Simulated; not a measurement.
CH$_{3}$NOS (`NC(=O)S`), relaxed with RKS PBE-D4/def2-SVP from a rough embedded geometry. The force threshold is 0.03 eV/Å; the program also tests the step.

The species carries charge 0 and has multiplicity 1.

Start:

```xyz
7

N     0.060   -0.182    0.822
C     0.397    0.520   -0.255
O     1.163    1.468   -0.251
S    -0.466   -0.073   -1.657
H    -0.287   -1.164    0.713
H     0.648   -0.045    1.681
H    -1.516   -0.523   -1.053
```

(1) How much energy does the relaxation release, and in how many steps? (Best estimate.)

(2) Which bonds change most? (Estimate.)

(3) Give the relaxed structure. (Estimate.)

Results:

(1) The calculation gave: 0.31 eV, in 8 steps, 2 of them rejected.

(2) The program gave: C2–S4 from 1.749 to 1.831 Å; S4–H7 from 1.292 to 1.364 Å; N1–C2 from 1.330 to 1.371 Å; N1–H5 from 1.047 to 1.018 Å.

(3) The calculation gave: 
```xyz
7

N     0.107   -0.210    0.884
C     0.396    0.534   -0.230
O     1.214    1.431   -0.272
S    -0.568    0.124   -1.732
H    -0.389   -1.097    0.825
H     0.711   -0.055    1.693
H    -1.472   -0.727   -1.168
```
